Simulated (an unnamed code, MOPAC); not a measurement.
Noncovalent pair: H2O (SMILES O) (first 3 atoms) with CH4 (SMILES C); geometry from B3LYP-D3(BJ)/def2-TZVP, rigid monomers moved along the line of their centres of mass till H3···C4 is 2.49 Å.
(charge 0, multiplicity 1):
```xyz
8

O     -0.1179     0.4764    -0.5500
H      0.7118     0.0254    -0.3627
H     -0.4437     0.7588     0.3109
C     -0.0178    -0.0664     2.6185
H      0.9903     0.2476     2.3496
H     -0.6814     0.7984     2.6187
H     -0.3785    -0.8075     1.9064
H     -0.0034    -0.5024     3.6160
```

Counterpoise-corrected where a basis set is named; no monomer relaxation.

Frozen-core correlation. CBS: X⁻³ extrapolation of the correlation energy, Hartree–Fock from the larger set. The state that PM3 reach isn't checked.

Programs: unnamed code; MOPAC for PM3 (differences of heats of formation). Each number belongs to the level named beside it.

Problem. Estimate the interaction energy that CCSD(T)/CBS(aug-cc-pVDZ, aug-cc-pVTZ) returns for this input.

Solution. -0.4 kcal/mol

Problem. Give the interaction energy at the level PBE/def2-TZVPPD.

Solution. 0.2 kcal/mol

Problem. What is the computed interaction energy (PM3)?

Solution. -1.0 kcal/mol
